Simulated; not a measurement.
in.yaml

```yaml
crystal:
  periodic: [false, false, false]
  atoms:
    - {symbol: Al, position_ang: [0.000000, 0.000000, 1.410117]}
    - {symbol: Na, position_ang: [0.000000, 0.000000, -1.861883]}
    - {symbol: H, position_ang: [0.000000, 1.310474, 2.359834]}
    - {symbol: H, position_ang: [0.000000, -1.310474, 2.359834]}
basis:
  gaussian: {orbitals: 6-31G}
magnetization: {spin_polarized: true, initial_magnetization: 0}
correlation: {method: mp2, electrons: outside_noble_gas}
output: {forces: true}
```

```sh
$ dft run in.yaml --threads 1 --pin off --events-out ev --progress --plain --max-ram 2393MiB
```

The program prints:

```
334 factors; integrals over basis functions are off by at most 1.5e-4 eV
mean field evaluation 1: about -11016.1420 eV, gradient 4.5e0 eV
mean field evaluation 2: about -11016.1637 eV, gradient 4.5e0 eV
mean field evaluation 4: about -11016.5371 eV, gradient 2.3e-1 eV
mean field evaluation 8: about -11016.5393 eV, gradient 2.7e-6 eV
mean field evaluation 16: about -11016.5379 eV, gradient 4.8e-2 eV
mean field evaluation 32: about -11016.5382 eV, gradient 7.9e-2 eV
mean field -11016.53931184 eV, -404.8503524316 hartree, gradient 9.7e-6 eV, S^2 0.000000; 4 other end points of the search recorded, 0 dependent functions left out
10 core orbitals not correlated: weight in the atoms' cores, before any rotation towards them, 1.000 or more for the frozen orbitals, at most 0.000 for the correlated occupied ones
reference -11016.53931184 eV, -404.8503524316 hartree; 3, 3 occupied and 17, 17 virtual orbitals, 334 factors
second order -1.18413770 eV of doubles, -0.00000000 eV of singles
the calculation of the forces begins
Total energy: -11017.72344954 eV, -404.8938686892 hartree
Atom 0 at     0.000000     0.000000     1.410117 Å, force     0.000000    -0.000000    -0.853766 eV/Å
Atom 1 at     0.000000     0.000000    -1.861883 Å, force    -0.000000    -0.000000     0.552109 eV/Å
Atom 2 at     0.000000     1.310474     2.359834 Å, force     0.000000     0.295170     0.150829 eV/Å
Atom 3 at     0.000000    -1.310474     2.359834 Å, force     0.000000    -0.295170     0.150829 eV/Å
Dipole moment:     0.000000     0.000000    -1.553343 e Å
```

Forces (eV/Å):
```
Al   0.000  0.000 -0.854
Na   0.000  0.000  0.552
H    0.000  0.295  0.151
H    0.000 -0.295  0.151
```

Ran on 1 thread of AMD EPYC 7B13, shared host: 0.51 s wall, 0.09 GiB peak host memory.
